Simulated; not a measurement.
## Molecular dynamics of CHNS

Input file:

```yaml
crystal:
  periodic: [false, false, false]
  atoms:
    - { symbol: "N", position_ang: [0.989469, -0.254314, 1.473592] }
    - { symbol: C, position_ang: [0.378563, -0.279676, 0.486315] }
    - { symbol: S, position_ang: [-0.494777, -0.419454, -0.957066] }
    - { symbol: H, position_ang: [-0.817756, 0.893045, -1.023141] }
magnetization:
  spin_polarized: true
basis:
  gaussian: { orbitals: def2-SVP }
hamiltonian:
  xc: pbe0
  dispersion: d4
md:
  timestep: 0.5
  n_steps: 166
  ensemble: nve
  temperature: 500.0
  initial_velocities: maxwell_boltzmann
  seed: 645999
```

Command:

```bash
$ dft run input.yaml --threads 1 --pin off --max-ram 2048MiB --backend cpu --events-out ev --progress --plain --runs-dir out
```

It starts from a relaxed structure.

Output, in part (one step line in 3, the closing report, with atoms numbered from 0):

```
md step     0: t =     0.00 fs  T =   500.0 K  F+E_penalty+E_count = -13365.48817501 eV  E_kin = 0.129260 eV  conserved = -13365.35891501 eV  (28 SCF iters)
md step     3: t =     1.50 fs  T =   385.4 K  F+E_penalty+E_count = -13365.45814897 eV  E_kin = 0.099632 eV  conserved = -13365.35851679 eV  (34 SCF iters)
md step     6: t =     3.00 fs  T =   236.9 K  F+E_penalty+E_count = -13365.41924472 eV  E_kin = 0.061253 eV  conserved = -13365.35799211 eV  (29 SCF iters)
md step     9: t =     4.50 fs  T =   289.1 K  F+E_penalty+E_count = -13365.43309170 eV  E_kin = 0.074733 eV  conserved = -13365.35835837 eV  (28 SCF iters)
md step    12: t =     6.00 fs  T =   388.3 K  F+E_penalty+E_count = -13365.45912242 eV  E_kin = 0.100380 eV  conserved = -13365.35874209 eV  (34 SCF iters)
md step    15: t =     7.50 fs  T =   340.2 K  F+E_penalty+E_count = -13365.44654370 eV  E_kin = 0.087955 eV  conserved = -13365.35858840 eV  (34 SCF iters)
md step    18: t =     9.00 fs  T =   207.2 K  F+E_penalty+E_count = -13365.41179023 eV  E_kin = 0.053557 eV  conserved = -13365.35823340 eV  (28 SCF iters)
md step    21: t =    10.50 fs  T =   163.1 K  F+E_penalty+E_count = -13365.40031763 eV  E_kin = 0.042163 eV  conserved = -13365.35815413 eV  (27 SCF iters)
md step    24: t =    12.00 fs  T =   241.2 K  F+E_penalty+E_count = -13365.42089642 eV  E_kin = 0.062359 eV  conserved = -13365.35853755 eV  (28 SCF iters)
md step    27: t =    13.50 fs  T =   270.6 K  F+E_penalty+E_count = -13365.42862952 eV  E_kin = 0.069947 eV  conserved = -13365.35868237 eV  (34 SCF iters)
md step    30: t =    15.00 fs  T =   195.5 K  F+E_penalty+E_count = -13365.40882879 eV  E_kin = 0.050531 eV  conserved = -13365.35829768 eV  (29 SCF iters)
md step    33: t =    16.50 fs  T =   172.3 K  F+E_penalty+E_count = -13365.40288769 eV  E_kin = 0.044544 eV  conserved = -13365.35834373 eV  (29 SCF iters)
md step    36: t =    18.00 fs  T =   193.8 K  F+E_penalty+E_count = -13365.40863010 eV  E_kin = 0.050106 eV  conserved = -13365.35852399 eV  (35 SCF iters)
md step    39: t =    19.50 fs  T =   178.0 K  F+E_penalty+E_count = -13365.40440441 eV  E_kin = 0.046014 eV  conserved = -13365.35839002 eV  (28 SCF iters)
md step    42: t =    21.00 fs  T =   169.8 K  F+E_penalty+E_count = -13365.40222545 eV  E_kin = 0.043893 eV  conserved = -13365.35833224 eV  (29 SCF iters)
md step    45: t =    22.50 fs  T =   197.3 K  F+E_penalty+E_count = -13365.40946011 eV  E_kin = 0.051015 eV  conserved = -13365.35844466 eV  (29 SCF iters)
md step    48: t =    24.00 fs  T =   211.0 K  F+E_penalty+E_count = -13365.41309915 eV  E_kin = 0.054552 eV  conserved = -13365.35854745 eV  (28 SCF iters)
md step    51: t =    25.50 fs  T =   168.6 K  F+E_penalty+E_count = -13365.40203201 eV  E_kin = 0.043576 eV  conserved = -13365.35845577 eV  (27 SCF iters)
md step    54: t =    27.00 fs  T =   131.7 K  F+E_penalty+E_count = -13365.39223892 eV  E_kin = 0.034040 eV  conserved = -13365.35819878 eV  (28 SCF iters)
md step    57: t =    28.50 fs  T =   207.9 K  F+E_penalty+E_count = -13365.41219886 eV  E_kin = 0.053750 eV  conserved = -13365.35844914 eV  (28 SCF iters)
md step    60: t =    30.00 fs  T =   280.4 K  F+E_penalty+E_count = -13365.43125216 eV  E_kin = 0.072477 eV  conserved = -13365.35877537 eV  (34 SCF iters)
md step    63: t =    31.50 fs  T =   202.2 K  F+E_penalty+E_count = -13365.41072191 eV  E_kin = 0.052281 eV  conserved = -13365.35844103 eV  (35 SCF iters)
md step    66: t =    33.00 fs  T =   113.4 K  F+E_penalty+E_count = -13365.38741891 eV  E_kin = 0.029329 eV  conserved = -13365.35809031 eV  (28 SCF iters)
md step    69: t =    34.50 fs  T =   179.8 K  F+E_penalty+E_count = -13365.40472366 eV  E_kin = 0.046477 eV  conserved = -13365.35824689 eV  (29 SCF iters)
md step    72: t =    36.00 fs  T =   325.5 K  F+E_penalty+E_count = -13365.44284550 eV  E_kin = 0.084148 eV  conserved = -13365.35869754 eV  (35 SCF iters)
md step    75: t =    37.50 fs  T =   337.8 K  F+E_penalty+E_count = -13365.44609199 eV  E_kin = 0.087321 eV  conserved = -13365.35877115 eV  (34 SCF iters)
md step    78: t =    39.00 fs  T =   203.6 K  F+E_penalty+E_count = -13365.41080524 eV  E_kin = 0.052638 eV  conserved = -13365.35816719 eV  (27 SCF iters)
md step    81: t =    40.50 fs  T =   202.1 K  F+E_penalty+E_count = -13365.41027843 eV  E_kin = 0.052238 eV  conserved = -13365.35804002 eV  (27 SCF iters)
md step    84: t =    42.00 fs  T =   382.3 K  F+E_penalty+E_count = -13365.45756426 eV  E_kin = 0.098823 eV  conserved = -13365.35874122 eV  (34 SCF iters)
md step    87: t =    43.50 fs  T =   434.1 K  F+E_penalty+E_count = -13365.47104062 eV  E_kin = 0.112224 eV  conserved = -13365.35881620 eV  (35 SCF iters)
md step    90: t =    45.00 fs  T =   299.7 K  F+E_penalty+E_count = -13365.43576795 eV  E_kin = 0.077479 eV  conserved = -13365.35828928 eV  (29 SCF iters)
md step    93: t =    46.50 fs  T =   220.6 K  F+E_penalty+E_count = -13365.41504734 eV  E_kin = 0.057020 eV  conserved = -13365.35802761 eV  (28 SCF iters)
md step    96: t =    48.00 fs  T =   326.4 K  F+E_penalty+E_count = -13365.44271806 eV  E_kin = 0.084368 eV  conserved = -13365.35834995 eV  (30 SCF iters)
md step    99: t =    49.50 fs  T =   458.7 K  F+E_penalty+E_count = -13365.47742360 eV  E_kin = 0.118575 eV  conserved = -13365.35884880 eV  (34 SCF iters)
md step   102: t =    51.00 fs  T =   393.5 K  F+E_penalty+E_count = -13365.46038249 eV  E_kin = 0.101721 eV  conserved = -13365.35866139 eV  (35 SCF iters)
md step   105: t =    52.50 fs  T =   232.6 K  F+E_penalty+E_count = -13365.41819331 eV  E_kin = 0.060133 eV  conserved = -13365.35806060 eV  (28 SCF iters)
md step   108: t =    54.00 fs  T =   239.6 K  F+E_penalty+E_count = -13365.42023356 eV  E_kin = 0.061939 eV  conserved = -13365.35829422 eV  (27 SCF iters)
md step   111: t =    55.50 fs  T =   323.4 K  F+E_penalty+E_count = -13365.44231588 eV  E_kin = 0.083613 eV  conserved = -13365.35870243 eV  (34 SCF iters)
md step   114: t =    57.00 fs  T =   285.5 K  F+E_penalty+E_count = -13365.43236738 eV  E_kin = 0.073795 eV  conserved = -13365.35857249 eV  (35 SCF iters)
md step   117: t =    58.50 fs  T =   169.7 K  F+E_penalty+E_count = -13365.40213383 eV  E_kin = 0.043881 eV  conserved = -13365.35825309 eV  (28 SCF iters)
md step   120: t =    60.00 fs  T =   128.1 K  F+E_penalty+E_count = -13365.39131653 eV  E_kin = 0.033120 eV  conserved = -13365.35819651 eV  (29 SCF iters)
md step   123: t =    61.50 fs  T =   187.6 K  F+E_penalty+E_count = -13365.40697929 eV  E_kin = 0.048504 eV  conserved = -13365.35847545 eV  (29 SCF iters)
md step   126: t =    63.00 fs  T =   224.9 K  F+E_penalty+E_count = -13365.41671138 eV  E_kin = 0.058132 eV  conserved = -13365.35857913 eV  (29 SCF iters)
md step   129: t =    64.50 fs  T =   204.1 K  F+E_penalty+E_count = -13365.41106972 eV  E_kin = 0.052754 eV  conserved = -13365.35831542 eV  (29 SCF iters)
md step   132: t =    66.00 fs  T =   230.1 K  F+E_penalty+E_count = -13365.41793555 eV  E_kin = 0.059484 eV  conserved = -13365.35845136 eV  (28 SCF iters)
md step   135: t =    67.50 fs  T =   255.3 K  F+E_penalty+E_count = -13365.42458480 eV  E_kin = 0.066005 eV  conserved = -13365.35858012 eV  (28 SCF iters)
md step   138: t =    69.00 fs  T =   222.4 K  F+E_penalty+E_count = -13365.41585970 eV  E_kin = 0.057501 eV  conserved = -13365.35835857 eV  (28 SCF iters)
md step   141: t =    70.50 fs  T =   216.4 K  F+E_penalty+E_count = -13365.41426309 eV  E_kin = 0.055944 eV  conserved = -13365.35831887 eV  (28 SCF iters)
md step   144: t =    72.00 fs  T =   258.6 K  F+E_penalty+E_count = -13365.42531356 eV  E_kin = 0.066844 eV  conserved = -13365.35846931 eV  (29 SCF iters)
md step   147: t =    73.50 fs  T =   274.0 K  F+E_penalty+E_count = -13365.42945099 eV  E_kin = 0.070845 eV  conserved = -13365.35860629 eV  (35 SCF iters)
md step   150: t =    75.00 fs  T =   200.0 K  F+E_penalty+E_count = -13365.41020148 eV  E_kin = 0.051704 eV  conserved = -13365.35849709 eV  (29 SCF iters)
md step   153: t =    76.50 fs  T =   110.4 K  F+E_penalty+E_count = -13365.38666349 eV  E_kin = 0.028547 eV  conserved = -13365.35811611 eV  (28 SCF iters)
md step   156: t =    78.00 fs  T =   172.2 K  F+E_penalty+E_count = -13365.40286306 eV  E_kin = 0.044529 eV  conserved = -13365.35833393 eV  (28 SCF iters)
md step   159: t =    79.50 fs  T =   280.8 K  F+E_penalty+E_count = -13365.43144955 eV  E_kin = 0.072600 eV  conserved = -13365.35885002 eV  (34 SCF iters)
md step   162: t =    81.00 fs  T =   212.0 K  F+E_penalty+E_count = -13365.41335100 eV  E_kin = 0.054813 eV  conserved = -13365.35853773 eV  (34 SCF iters)
md step   165: t =    82.50 fs  T =    96.2 K  F+E_penalty+E_count = -13365.38291354 eV  E_kin = 0.024874 eV  conserved = -13365.35803970 eV  (27 SCF iters)
md step   166: t =    83.00 fs  T =    94.5 K  F+E_penalty+E_count = -13365.38243438 eV  E_kin = 0.024419 eV  conserved = -13365.35801501 eV  (29 SCF iters)
Total energy: -13365.38244897 eV, -491.1687456179 hartree
Atom 0 at     0.977726    -0.289106     1.437408 Å, force     1.857056     0.001749     2.995802 eV/Å
Atom 1 at     0.360540    -0.223868     0.485939 Å, force    -1.423214     0.082181    -2.331822 eV/Å
Atom 2 at    -0.483267    -0.426021    -0.936429 Å, force    -0.773280     1.006057    -0.990250 eV/Å
Atom 3 at    -0.805903     0.920380    -1.172239 Å, force     0.339438    -1.089988     0.326270 eV/Å
Dipole moment:    -0.385061     0.223361    -0.568634 e Å
```

The run went to its last step. The conserved energy stayed within 0.24 meV per atom of its start (net change 0.23 meV per atom), so the integration is sound. The temperature averaged 0.50 of the 500 K drawn at the start: a run that starts near a minimum puts about half its kinetic energy into the potential. A run of 0.083 ps of so small a system gives no equilibrium averages.

The same pairs are bonded in the first frame and the last. Pairs count as bonded within 1.25 times the sum of covalent radii (0.12 Å more for H–H).

Last frame:

```xyz
4
Properties=species:S:1:pos:R:3
N 0.978 -0.289 1.437
C 0.360 -0.224 0.486
S -0.483 -0.426 -0.936
H -0.806 0.920 -1.172
```

Run time: 3.8 min on 1 CPU thread of a shared host.
